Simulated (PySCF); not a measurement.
# MgB⁺: the SCF solver's settings, part 3 of 3

PySCF 2.14.0; each run moves one setting of the base script, with the edits that it forces.

## (5) Second-order solver on

Edit 3 changes second-order solver: off → on.

input.py

```python
from pyscf import gto, scf, mcscf, mrpt

mol = gto.M(
    atom='Mg 0 0 0; B 0 0 2.27',
    basis='3-21g',
    charge=1,
    spin=0,
    verbose=4,
)
mf = scf.RHF(mol)
mf = mf.density_fit(auxbasis='def2-universal-jkfit')
mf = mf.newton()
mf.kernel()
mc = mcscf.CASSCF(mf, 8, 10)
mc.kernel()
mc.analyze()
mrpt.NEVPT(mc).kernel()
mf.dip_moment()
print('orbital energies (hartree):', mf.mo_energy[..., max(0, mol.nelec[1]-3):mol.nelec[0]+3].round(4))
```

On the command line:

```sh
> OMP_NUM_THREADS=1 python input.py
```

The log of the run:

```text
PySCF version 2.14.0

[INPUT] verbose = 4
[INPUT] num. atoms = 2
[INPUT] num. electrons = 16
[INPUT] charge = 1
[INPUT] spin (= nelec alpha-beta = 2S) = 0
[INPUT] symmetry False subgroup None
[INPUT] Mole.unit = angstrom
[INPUT] Symbol           X                Y                Z      unit          X                Y                Z       unit  Magmom
[INPUT]  1 Mg     0.000000000000   0.000000000000   0.000000000000 AA    0.000000000000   0.000000000000   0.000000000000 Bohr   0.0
[INPUT]  2 B      0.000000000000   0.000000000000   2.270000000000 AA    0.000000000000   0.000000000000   4.289678302763 Bohr   0.0

nuclear repulsion = 13.9870628437004
number of shells = 12
number of NR pGTOs = 42
number of NR cGTOs = 22
basis = 3-21g
ecp = {}

******** <class 'pyscf.soscf.newton_ah.SecondOrderDFRHF'> ********
method = SecondOrderDFRHF
initial guess = minao
damping factor = 0
level_shift factor = 0
DIIS = <class 'pyscf.scf.diis.CDIIS'>
diis_start_cycle = 1
diis_space = 8
diis_damp = 0
SCF conv_tol = 1e-09
SCF conv_tol_grad = None
SCF max_cycles = 50
direct_scf = False
******** <class 'pyscf.df.df_jk.DFRHF'> Newton solver flags ********
SCF tol = 1e-09
conv_tol_grad = None
max. SCF cycles = 50
direct_scf = False
max_cycle_inner = 12
max_stepsize = 0.05
ah_start_tol = 1e+09
ah_level_shift = 0
ah_conv_tol = 1e-12
ah_lindep = 1e-14
ah_start_cycle = 1
ah_max_cycle = 40
ah_grad_trust_region = 2.5
kf_interval = 4
kf_trust_region = 5
canonicalization = True
Set conv_tol_grad to 3.16228e-05
Initial guess from minao.
******** <class 'pyscf.df.df.DF'> ********
auxbasis = def2-universal-jkfit
  HOMO = -0.202235649105412  LUMO = -0.0132849725131207  gap/eV = 5.14161
Initial guess E= -222.513401266095  |g|= 0.263679
macro= 0  E= -222.604309894174  delta_E= -0.0909086  |g|= 0.0922102  3 KF 14 JK
macro= 1  E= -222.613879934006  delta_E= -0.00957004  |g|= 0.00739753  3 KF 9 JK
macro= 2  E= -222.613884956904  delta_E= -5.0229e-06  |g|= 0.000133939  2 KF 7 JK
macro= 3  E= -222.613884956904  delta_E= 5.68434e-14  |g|= 6.16098e-06  1 KF 2 JK
Canonicalize SCF orbitals
macro X = 4  E=-222.613884956904  |g|= 6.16098e-06  total 10 KF 37 JK
converged SCF energy = -222.613884956904

******** <class 'pyscf.mcscf.df.DFCASSCF'> ********
CAS (5e+5e, 8o), ncore = 3, nvir = 11
max_cycle_macro = 50
max_cycle_micro = 4
conv_tol = 1e-07
conv_tol_grad = None
orbital rotation max_stepsize = 0.02
orbital rotation threshold for CI restart = 0.01
augmented hessian ah_max_cycle = 30
augmented hessian ah_conv_tol = 1e-12
augmented hessian ah_linear dependence = 1e-14
augmented hessian ah_level shift = 1e-08
augmented hessian ah_start_tol = 2.5
augmented hessian ah_start_cycle = 3
augmented hessian ah_grad_trust_region = 3
kf_trust_region = 3
kf_interval = 4
ci_response_space = 4
ci_grad_trust_region = 3
with_dep4 0
natorb = False
canonicalization = True
sorting_mo_energy = False
ao2mo_level = 2
internal_rotation = False
******** <class 'pyscf.fci.direct_spin1.FCISolver'> ********
max. cycles = 50
conv_tol = 1e-08
davidson only = False
linear dependence = 1e-12
level shift = 0.001
max iter space = 12
nroots = 1
pspace_size = 400
spin = None
DFCASCI/DFCASSCF: density fitting for JK matrix and 2e integral transformation
CASCI E = -222.643793400819  S^2 = 0.0000000
Set conv_tol_grad to 0.000316228
macro iter   1 ( 21 JK    4 micro), CASSCF E = -222.676373585242  dE = -3.25801844e-02  S^2 = 0.0000000
               |grad[o]|=0.0567  |grad[c]|=0.0418  |ddm|=0.119  |maxRot[o]|=0.307
macro iter   2 ( 21 JK    4 micro), CASSCF E = -222.684135700796  dE = -7.76211555e-03  S^2 = 0.0000000
               |grad[o]|=0.028  |grad[c]|=0.0195  |ddm|=0.0213  |maxRot[o]|=0.208
macro iter   3 ( 17 JK    4 micro), CASSCF E = -222.684194422750  dE = -5.87219531e-05  S^2 = 0.0000000
               |grad[o]|=0.00303  |grad[c]|=0.00917  |ddm|=0.000605  |maxRot[o]|=0.0699
macro iter   4 (  7 JK    2 micro), CASSCF E = -222.684202221937  dE = -7.79918773e-06  S^2 = 0.0000000
               |grad[o]|=0.00162  |grad[c]|=0.005  |ddm|=0.000203  |maxRot[o]|=0.0699
macro iter   5 (  7 JK    2 micro), CASSCF E = -222.684208239192  dE = -6.01725463e-06  S^2 = 0.0000000
               |grad[o]|=0.00133  |grad[c]|=0.00529  |ddm|=0.000231  |maxRot[o]|=0.0699
macro iter   6 (  7 JK    2 micro), CASSCF E = -222.684213082876  dE = -4.84368385e-06  S^2 = 0.0000000
               |grad[o]|=0.00109  |grad[c]|=0.00578  |ddm|=0.000247  |maxRot[o]|=0.0699
macro iter   7 (  7 JK    2 micro), CASSCF E = -222.684216923703  dE = -3.84082682e-06  S^2 = 0.0000000
               |grad[o]|=0.000873  |grad[c]|=0.0064  |ddm|=0.000268  |maxRot[o]|=0.0699
macro iter   8 (  7 JK    2 micro), CASSCF E = -222.684219818319  dE = -2.89461624e-06  S^2 = 0.0000000
               |grad[o]|=0.000667  |grad[c]|=0.00707  |ddm|=0.000285  |maxRot[o]|=0.0699
macro iter   9 (  7 JK    2 micro), CASSCF E = -222.684221811398  dE = -1.99307951e-06  S^2 = 0.0000000
               |grad[o]|=0.000467  |grad[c]|=0.0076  |ddm|=0.000314  |maxRot[o]|=0.0699
macro iter  10 (  7 JK    2 micro), CASSCF E = -222.684222969551  dE = -1.15815240e-06  S^2 = 0.0000000
               |grad[o]|=0.000267  |grad[c]|=0.00421  |ddm|=0.00027  |maxRot[o]|=0.0699
macro iter  11 (  6 JK    1 micro), CASSCF E = -222.684223642793  dE = -6.73242425e-07  S^2 = 0.0000000
               |grad[o]|=8.44e-05  |grad[c]|=0.00912  |ddm|=0.000105  |maxRot[o]|=0.0799
macro iter  12 (  6 JK    1 micro), CASSCF E = -222.684224519054  dE = -8.76260771e-07  S^2 = 0.0000000
               |grad[o]|=4.97e-05  |grad[c]|=0.0144  |ddm|=0.000171  |maxRot[o]|=0.0799
macro iter  13 (  6 JK    1 micro), CASSCF E = -222.684225678913  dE = -1.15985944e-06  S^2 = 0.0000000
               |grad[o]|=5.53e-05  |grad[c]|=0.0183  |ddm|=0.000206  |maxRot[o]|=0.0799
macro iter  14 (  6 JK    1 micro), CASSCF E = -222.684227109014  dE = -1.43010027e-06  S^2 = 0.0000000
               |grad[o]|=6.8e-05  |grad[c]|=0.0211  |ddm|=0.000229  |maxRot[o]|=0.0799
macro iter  15 (  6 JK    1 micro), CASSCF E = -222.684228753124  dE = -1.64411077e-06  S^2 = 0.0000000
               |grad[o]|=7.89e-05  |grad[c]|=0.0228  |ddm|=0.000241  |maxRot[o]|=0.0799
macro iter  16 (  6 JK    1 micro), CASSCF E = -222.684230528828  dE = -1.77570337e-06  S^2 = 0.0000000
               |grad[o]|=8.57e-05  |grad[c]|=0.0231  |ddm|=0.000244  |maxRot[o]|=0.0799
macro iter  17 (  6 JK    1 micro), CASSCF E = -222.684232343572  dE = -1.81474408e-06  S^2 = 0.0000000
               |grad[o]|=8.78e-05  |grad[c]|=0.0221  |ddm|=0.000239  |maxRot[o]|=0.0799
macro iter  18 (  6 JK    1 micro), CASSCF E = -222.684234107645  dE = -1.76407275e-06  S^2 = 0.0000000
               |grad[o]|=8.56e-05  |grad[c]|=0.0198  |ddm|=0.000227  |maxRot[o]|=0.0799
macro iter  19 (  6 JK    1 micro), CASSCF E = -222.684235742408  dE = -1.63476372e-06  S^2 = 0.0000000
               |grad[o]|=7.97e-05  |grad[c]|=0.0165  |ddm|=0.000208  |maxRot[o]|=0.0799
macro iter  20 (  6 JK    1 micro), CASSCF E = -222.684237183934  dE = -1.44152526e-06  S^2 = 0.0000000
               |grad[o]|=7.09e-05  |grad[c]|=0.0126  |ddm|=0.000185  |maxRot[o]|=0.0799
macro iter  21 (  6 JK    1 micro), CASSCF E = -222.684238383294  dE = -1.19936013e-06  S^2 = 0.0000000
               |grad[o]|=6e-05  |grad[c]|=0.0084  |ddm|=0.000157  |maxRot[o]|=0.0799
macro iter  22 (  6 JK    1 micro), CASSCF E = -222.684239304908  dE = -9.21614770e-07  S^2 = 0.0000000
               |grad[o]|=4.76e-05  |grad[c]|=0.00442  |ddm|=0.000126  |maxRot[o]|=0.0799
macro iter  23 (  4 JK    1 micro), CASSCF E = -222.684239653517  dE = -3.48608154e-07  S^2 = 0.0000000
               |grad[o]|=3.42e-05  |grad[c]|=0.00043  |ddm|=2.28e-05  |maxRot[o]|= 0.04
macro iter  24 (  1 JK    1 micro), CASSCF E = -222.684239653536  dE = -1.98099315e-11  S^2 = 0.0000000
               |grad[o]|=2.71e-05  |grad[c]|=4.54e-06  |ddm|=    0  |maxRot[o]|=    0
1-step CASSCF converged in  24 macro (185 JK  40 micro) steps
CASSCF canonicalization
Density matrix diagonal elements [1.99999245 1.99999922 1.99999922 1.91025666 1.73806126 0.23748647
 0.05710236 0.05710236]
CASSCF energy = -222.684239653536
CASCI E = -222.684239653536  E(CI) = -51.5219682509616  S^2 = 0.0000000
Natural occ [1.99999922 1.99999922 1.99999526 1.92078321 1.73641438 0.22860399
 0.05710236 0.05710236]
Natural orbital (expansion on meta-Lowdin AOs) in CAS space
               #1        #2        #3        #4        #5
0 Mg 1s          0.00000  -0.00000   0.00087  -0.00017  -0.00031
0 Mg 2s          0.00000  -0.00000  -0.12736   0.00082   0.00006
0 Mg 3s          0.00000  -0.00000  -0.00079   0.44562  -0.57394
0 Mg 4s         -0.00000   0.00000  -0.00174  -0.05952   0.05980
0 Mg 2px         0.23957   0.97086  -0.00000  -0.00000   0.00000
0 Mg 2py        -0.97086   0.23957  -0.00000  -0.00000   0.00000
0 Mg 2pz        -0.00000   0.00000   0.12901   0.00247  -0.00027
0 Mg 3px         0.00081   0.00327  -0.00000   0.00000  -0.00000
0 Mg 3py        -0.00327   0.00081  -0.00000   0.00000  -0.00000
0 Mg 3pz        -0.00000   0.00000  -0.00367   0.01652   0.01888
0 Mg 4px        -0.00100  -0.00407   0.00000  -0.00000  -0.00000
0 Mg 4py         0.00407  -0.00100   0.00000  -0.00000  -0.00000
0 Mg 4pz         0.00000  -0.00000  -0.00299  -0.04156   0.01260
1 B 1s          -0.00000   0.00000  -0.98338   0.00106  -0.00114
1 B 2s           0.00000  -0.00000  -0.00019   0.81676   0.57106
1 B 3s          -0.00000   0.00000   0.00723   0.02170   0.04279
1 B 2px         -0.00023  -0.00094   0.00000  -0.00000  -0.00000
1 B 2py          0.00094  -0.00023   0.00000  -0.00000  -0.00000
1 B 2pz         -0.00000   0.00000  -0.00265  -0.35752   0.58179
1 B 3px          0.00007   0.00029  -0.00000  -0.00000   0.00000
1 B 3py         -0.00029   0.00007  -0.00000  -0.00000   0.00000
1 B 3pz         -0.00000   0.00000  -0.00299  -0.02179  -0.00859
               #6        #7        #8
0 Mg 1s          0.00083   0.00000  -0.00000
0 Mg 2s         -0.00425   0.00000  -0.00000
0 Mg 3s          0.66224   0.00000  -0.00000
0 Mg 4s         -0.07900  -0.00000   0.00000
0 Mg 2px        -0.00000   0.00081   0.00061
0 Mg 2py        -0.00000   0.00061  -0.00081
0 Mg 2pz        -0.00296  -0.00000   0.00000
0 Mg 3px        -0.00000  -0.03007  -0.02271
0 Mg 3py        -0.00000  -0.02271   0.03007
0 Mg 3pz        -0.14197   0.00000  -0.00000
0 Mg 4px         0.00000  -0.01993  -0.01505
0 Mg 4py         0.00000  -0.01505   0.01993
0 Mg 4pz         0.04096  -0.00000   0.00000
1 B 1s          -0.00269   0.00000  -0.00000
1 B 2s          -0.04434  -0.00000   0.00000
1 B 3s          -0.12583   0.00000  -0.00000
1 B 2px         -0.00000   0.79342   0.59923
1 B 2py         -0.00000   0.59923  -0.79342
1 B 2pz          0.71799   0.00000  -0.00000
1 B 3px         -0.00000  -0.07718  -0.05829
1 B 3py         -0.00000  -0.05829   0.07718
1 B 3pz          0.00494  -0.00000   0.00000
<mo_coeff-mcscf|mo_coeff-hf>  1      1        0.99999980
<mo_coeff-mcscf|mo_coeff-hf>  2      3        0.99039768
<mo_coeff-mcscf|mo_coeff-hf>  3      4        0.99088797
<mo_coeff-mcscf|mo_coeff-hf>  4      2       -0.98318504
<mo_coeff-mcscf|mo_coeff-hf>  5      5        1.00000000
<mo_coeff-mcscf|mo_coeff-hf>  6      6        1.00000000
<mo_coeff-mcscf|mo_coeff-hf>  7      7        0.99963640
<mo_coeff-mcscf|mo_coeff-hf>  8      8        0.99830763
<mo_coeff-mcscf|mo_coeff-hf>  9      9        0.94826393
<mo_coeff-mcscf|mo_coeff-hf>  10     10       0.73068312
<mo_coeff-mcscf|mo_coeff-hf>  10     12      -0.50120566
<mo_coeff-mcscf|mo_coeff-hf>  11     11       0.73068312
<mo_coeff-mcscf|mo_coeff-hf>  11     13      -0.50120566
<mo_coeff-mcscf|mo_coeff-hf>  12     11      -0.58438451
<mo_coeff-mcscf|mo_coeff-hf>  12     12       0.68023883
<mo_coeff-mcscf|mo_coeff-hf>  13     10       0.58438451
<mo_coeff-mcscf|mo_coeff-hf>  13     13       0.68023883
<mo_coeff-mcscf|mo_coeff-hf>  14     14       0.98861181
<mo_coeff-mcscf|mo_coeff-hf>  15     15       0.96936444
<mo_coeff-mcscf|mo_coeff-hf>  16     17       0.99643868
<mo_coeff-mcscf|mo_coeff-hf>  17     16       0.99643868
<mo_coeff-mcscf|mo_coeff-hf>  18     18       0.98676917
<mo_coeff-mcscf|mo_coeff-hf>  19     19       0.96023536
<mo_coeff-mcscf|mo_coeff-hf>  20     20       0.96023536
<mo_coeff-mcscf|mo_coeff-hf>  21     21       0.98964851
<mo_coeff-mcscf|mo_coeff-hf>  22     22       0.99930839
** Largest CI components **
  [alpha occ-orbitals] [beta occ-orbitals]            CI coefficient
  [0 1 2 3 4]          [0 1 2 3 4]                     0.906310975369
  [0 1 2 3 5]          [0 1 2 3 5]                    -0.324558108963
  [0 1 2 4 6]          [0 1 2 4 6]                    -0.121247659969
  [0 1 2 4 7]          [0 1 2 4 7]                    -0.121247659969
 ** Mulliken pop on meta-lowdin orthogonal AOs  **
 ** Mulliken pop  **
pop of  0 Mg 1s           2.00000
pop of  0 Mg 2s           1.99991
pop of  0 Mg 3s           1.05371
pop of  0 Mg 4s           0.01447
pop of  0 Mg 2px          1.99994
pop of  0 Mg 2py          1.99994
pop of  0 Mg 2pz          1.99960
pop of  0 Mg 3px          0.00010
pop of  0 Mg 3py          0.00010
pop of  0 Mg 3pz          0.00599
pop of  0 Mg 4px          0.00007
pop of  0 Mg 4py          0.00007
pop of  0 Mg 4pz          0.00413
pop of  1 B 1s            1.99981
pop of  1 B 2s            1.84809
pop of  1 B 3s            0.00782
pop of  1 B 2px           0.05645
pop of  1 B 2py           0.05645
pop of  1 B 2pz           0.95120
pop of  1 B 3px           0.00053
pop of  1 B 3py           0.00053
pop of  1 B 3pz           0.00109
 ** Mulliken atomic charges  **
charge of    0Mg =      0.92197
charge of    1B =      0.07803
Mulliken spin population analysis on meta-Lowdin AOs:
 ** Mulliken pop on meta-lowdin orthogonal AOs  **
 ** Mulliken pop  **
pop of  0 Mg 1s          -0.00000
pop of  0 Mg 2s           0.00000
pop of  0 Mg 3s           0.00000
pop of  0 Mg 4s           0.00000
pop of  0 Mg 2px         -0.00000
pop of  0 Mg 2py         -0.00000
pop of  0 Mg 2pz          0.00000
pop of  0 Mg 3px          0.00000
pop of  0 Mg 3py         -0.00000
pop of  0 Mg 3pz          0.00000
pop of  0 Mg 4px          0.00000
pop of  0 Mg 4py         -0.00000
pop of  0 Mg 4pz         -0.00000
pop of  1 B 1s            0.00000
pop of  1 B 2s           -0.00000
pop of  1 B 3s            0.00000
pop of  1 B 2px          -0.00000
pop of  1 B 2py          -0.00000
pop of  1 B 2pz          -0.00000
pop of  1 B 3px           0.00000
pop of  1 B 3py           0.00000
pop of  1 B 3pz           0.00000
 ** Mulliken atomic charges  **
charge of    0Mg =     12.00000
charge of    1B =      5.00000
spop of 0 Mg 1s        -0.00000
spop of 0 Mg 2s         0.00000
spop of 0 Mg 3s         0.00000
spop of 0 Mg 4s         0.00000
spop of 0 Mg 2px       -0.00000
spop of 0 Mg 2py       -0.00000
spop of 0 Mg 2pz        0.00000
spop of 0 Mg 3px        0.00000
spop of 0 Mg 3py       -0.00000
spop of 0 Mg 3pz        0.00000
spop of 0 Mg 4px        0.00000
spop of 0 Mg 4py       -0.00000
spop of 0 Mg 4pz       -0.00000
spop of 1 B 1s          0.00000
spop of 1 B 2s         -0.00000
spop of 1 B 3s          0.00000
spop of 1 B 2px        -0.00000
spop of 1 B 2py        -0.00000
spop of 1 B 2pz        -0.00000
spop of 1 B 3px         0.00000
spop of 1 B 3py         0.00000
spop of 1 B 3pz         0.00000
Mulliken atomic spins:
spin of  0Mg =      0.00000
spin of  1B =     -0.00000

******** <class 'pyscf.mrpt.nevpt2.NEVPT'> ********
NEVPT2 (5e+5e, 8o), ncore = 3, nvir = 11
root = 0

WARN: Active orbitals [0 1] (occs = [1.99999922 1.99999922]) are canonicalized with core orbitals

Natural occ [1.99999922 1.99999922 1.99999526 1.92078321 1.73641438 0.22860399
 0.05710236 0.05710236]
Natural orbital (expansion on meta-Lowdin AOs) in CAS space
               #1        #2        #3        #4        #5
0 Mg 1s         -0.00000   0.00000   0.00087  -0.00017  -0.00031
0 Mg 2s         -0.00000   0.00000  -0.12736   0.00082   0.00006
0 Mg 3s         -0.00000   0.00000  -0.00079   0.44562  -0.57394
0 Mg 4s          0.00000  -0.00000  -0.00174  -0.05952   0.05980
0 Mg 2px        -0.40523   0.91420  -0.00000  -0.00000   0.00000
0 Mg 2py        -0.91420  -0.40523  -0.00000  -0.00000   0.00000
0 Mg 2pz        -0.00000   0.00000   0.12901   0.00247  -0.00027
0 Mg 3px        -0.00137   0.00308  -0.00000   0.00000  -0.00000
0 Mg 3py        -0.00308  -0.00137  -0.00000   0.00000  -0.00000
0 Mg 3pz        -0.00000   0.00000  -0.00367   0.01652   0.01888
0 Mg 4px         0.00170  -0.00383   0.00000  -0.00000  -0.00000
0 Mg 4py         0.00383   0.00170   0.00000  -0.00000  -0.00000
0 Mg 4pz         0.00000  -0.00000  -0.00299  -0.04156   0.01260
1 B 1s           0.00000  -0.00000  -0.98338   0.00106  -0.00114
1 B 2s           0.00000  -0.00000  -0.00019   0.81676   0.57106
1 B 3s          -0.00000   0.00000   0.00723   0.02170   0.04279
1 B 2px          0.00039  -0.00088   0.00000  -0.00000  -0.00000
1 B 2py          0.00088   0.00039   0.00000  -0.00000  -0.00000
1 B 2pz         -0.00000   0.00000  -0.00265  -0.35752   0.58179
1 B 3px         -0.00012   0.00027  -0.00000  -0.00000   0.00000
1 B 3py         -0.00027  -0.00012  -0.00000  -0.00000   0.00000
1 B 3pz         -0.00000   0.00000  -0.00299  -0.02179  -0.00859
               #6        #7        #8
0 Mg 1s          0.00083   0.00000  -0.00000
0 Mg 2s         -0.00425   0.00000  -0.00000
0 Mg 3s          0.66224   0.00000  -0.00000
0 Mg 4s         -0.07900  -0.00000   0.00000
0 Mg 2px        -0.00000   0.00081   0.00061
0 Mg 2py        -0.00000   0.00061  -0.00081
0 Mg 2pz        -0.00296  -0.00000   0.00000
0 Mg 3px        -0.00000  -0.03007  -0.02271
0 Mg 3py        -0.00000  -0.02271   0.03007
0 Mg 3pz        -0.14197   0.00000  -0.00000
0 Mg 4px         0.00000  -0.01993  -0.01505
0 Mg 4py         0.00000  -0.01505   0.01993
0 Mg 4pz         0.04096  -0.00000   0.00000
1 B 1s          -0.00269   0.00000  -0.00000
1 B 2s          -0.04434  -0.00000   0.00000
1 B 3s          -0.12583   0.00000  -0.00000
1 B 2px         -0.00000   0.79342   0.59923
1 B 2py         -0.00000   0.59923  -0.79342
1 B 2pz          0.71799   0.00000  -0.00000
1 B 3px         -0.00000  -0.07718  -0.05829
1 B 3py         -0.00000  -0.05829   0.07718
1 B 3pz          0.00494  -0.00000   0.00000
<CAS-nat-orb|mo-hf>  4      5       -0.98479393
<CAS-nat-orb|mo-hf>  5      6        0.98479393
<CAS-nat-orb|mo-hf>  6      2       -0.98321895
<CAS-nat-orb|mo-hf>  7      7        0.97630345
<CAS-nat-orb|mo-hf>  8      8        0.97366447
<CAS-nat-orb|mo-hf>  9      9        0.94513049
<CAS-nat-orb|mo-hf>  10     10       0.71239498
<CAS-nat-orb|mo-hf>  10     12      -0.40373295
<CAS-nat-orb|mo-hf>  10     13      -0.48386575
<CAS-nat-orb|mo-hf>  11     11       0.71239498
<CAS-nat-orb|mo-hf>  11     12       0.48386575
<CAS-nat-orb|mo-hf>  11     13      -0.40373295
Using density fitting integrals for NEVPT2
Sr    (-1)',   E = -0.00417923967960
Si    (+1)',   E = -0.00000289370741
Sijrs (0)  ,   E = -0.00034089623638
Sijr  (+1) ,   E = -0.00014428903150
Srsi  (-1) ,   E = -0.00142534262679
Srs   (-2) ,   E = -0.00535907064804
Sij   (+2) ,   E = -0.00001702236029
Sir   (0)' ,   E = -0.00043525323587
Nevpt2 Energy = -0.011904007525883

WARN: System has nonzero charge 1; the dipole moment is origin-dependent.
Location of origin: [0. 0. 0.]

Dipole moment(X, Y, Z, Debye): -0.00000, -0.00000,  0.23172
orbital energies (hartree): [-2.5051 -0.7607 -0.4746 -0.2031 -0.1802 -0.1802]
```

Run time: 5.1 s. Hardware: 1 thread of Arm Neoverse V2, shared host.

This run: E(SCF) = -222.613885 Eh (no change), 4 macro-iterations, E(CAS) − E(SCF) = -0.07035 Eh, NEVPT2 = -0.01190 Eh.

Natural occupations of the active orbitals: 2.00, 2.00, 2.00, 1.92, 1.74, 0.23, 0.06, 0.06. 2 lie more than 0.1 from a whole number, so several configurations matter.

## (6) Comparison

The summary covers parts 1 to 3.

| run | E(SCF) (hartree) | from base (eV) | cycles | gap (eV) | after the SCF |
| --- | --- | --- | --- | --- | --- |
| base | -222.613885 | 0 | 8 | 7.39 | NEVPT2 correlation -2.239 eV (from the SCF energy, the CASSCF gain included) |
| initial guess sap | -222.613885 | 0.0000 | 7 | 7.39 | NEVPT2 correlation -2.239 eV (from the SCF energy, the CASSCF gain included) |
| level shift 1 hartree | -222.613885 | 0.0000 | 40 | 7.39 | NEVPT2 correlation -2.239 eV (from the SCF energy, the CASSCF gain included) |
| second-order solver on | -222.613885 | 0.0000 | 4 macro | 7.39 | NEVPT2 correlation -2.238 eV (from the SCF energy, the CASSCF gain included) |

Wall time on 1 thread of Arm Neoverse V2, shared host, start-up included: base 4.7 s; initial guess sap 4.8 s; level shift 1 hartree 5.3 s; second-order solver on 5.1 s.

Distance from each run's final energy (log10 hartree) by cycle:

| run | cycle 1 | cycle 2 | cycle 3 | cycle 5 | cycle 8 | cycle 12 |
| --- | --- | --- | --- | --- | --- | --- |
| base | -1.0 | -2.2 | -3.0 | -5.8 | -11.0 | done |
| initial guess sap | -2.5 | -3.3 | -4.1 | -7.3 | done | done |
| level shift 1 hartree | -0.9 | -1.1 | -1.2 | -1.6 | -2.3 | -3.1 |
| second-order solver on | -2.0 | -5.3 | < -11 | done | done | done |

With initial guess sap or level shift 1 hartree or second-order solver on the SCF ends at the base energy. The base needs 8 cycles and the run with level shift 1 hartree needs 40.
